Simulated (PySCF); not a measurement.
Broadened absorption spectrum of [C4H12OP]+

Compound: C4H12OP (charge +1).
Z-matrix (Å and degrees, GFN2-xTB geometry), rows numbered from 1:
```
C 
O   1  1.4190
C   2  1.4183  1  115.98
C   3  1.5284  2  101.14  1   175.85
P   4  1.8257  3  103.47  2   -12.29
C   5  1.8012  4  117.27  3   -69.85
H   1  1.0920  2  110.26  3    61.85
H   1  1.0878  2  106.87  3  -179.35
H   1  1.0932  2  111.05  3   -59.63
H   3  1.0950  2  110.84  1   -64.10
H   3  1.0962  2  110.67  1    56.49
H   4  1.0928  3  112.78  2   104.71
H   4  1.0927  3  113.97  2  -131.32
H   5  1.3683  4  114.54  3    67.48
H   5  1.3862  4  102.68  3   177.24
H   6  1.0909  5  108.64  4  -164.58
H   6  1.0920  5  108.52  4   -46.44
H   6  1.0882  5  111.60  4    74.61
```

Theory: TDDFT CAM-B3LYP/def2-SVPD, vertical, gas phase, core orbitals frozen in the response (PySCF).

Broadening: Gaussians 0.3 eV wide at half height, area fixed by f = 4.319×10⁻⁹ ∫ε dν̃. The cross-section is σ = 3.8235×10⁻²¹ ε cm², given in Mb (10⁻¹⁸ cm²). The width is an assumption, not a result. The curve ends short of the highest state used, and states not computed would add to its high-energy end.

λ (nm), σ (Mb) and a bar:
```
    140.9       6.94 #############################
    142.1       6.09 #########################
    143.2       4.40 ##################
    144.3       2.66 ###########
    145.5       1.78 #######
    146.6       2.33 ##########
    147.7       3.96 ################
    148.9       6.09 #########################
    150.0       7.25 ##############################
    151.1       7.03 #############################
    152.3       5.45 #######################
    153.4       3.58 ###############
    154.5       2.00 ########
    155.7       0.91 ####
    156.8       0.45 ##
    157.9       0.37 ##
    159.1       0.63 ###
    160.2       1.09 ####
    161.3       1.65 #######
    162.5       2.14 #########
    163.6       2.29 #########
    164.7       2.08 #########
    165.9       1.58 #######
    167.0       1.05 ####
    168.1       0.61 ##
    169.3       0.28 #
    170.4       0.12 
    171.5       0.05 
    172.7       0.01 
    173.8       0.00
```

(1) Where are the band maxima, and which computed states make them?

(2) Coming from long wavelengths, where does ε first pass 100 L mol⁻¹ cm⁻¹?

Results:

(1) 164 nm (7.58 eV), ε about 600, made up of S1 (100%); 150 nm (8.24 eV), ε about 1900, made up of S2 (14%) and S3 (86%) (ε in L mol⁻¹ cm⁻¹; maxima over ε = 5, shares over 10%). At its high-energy end, 8.80 eV, the curve is still rising (ε about 1800, from S4 and S5). The states used: S1 7.58 eV (f 0.0067); S2 8.15 eV (f 0.0040); S3 8.26 eV (f 0.018); S4 8.77 eV (f 0.018); S5 9.06 eV (f 0.024); S6 9.20 eV (f 0.013); S7 9.29 eV (f 0.0092); S8 9.40 eV (f 0.013).

(2) At about 169 nm (7.34 eV), 0.24 eV below S1.

One conformer stands for the species.

Cost: the TDDFT CAM-B3LYP/def2-SVPD run behind this (18 atoms in its input) took 1.9 min on one thread (processor not recorded).
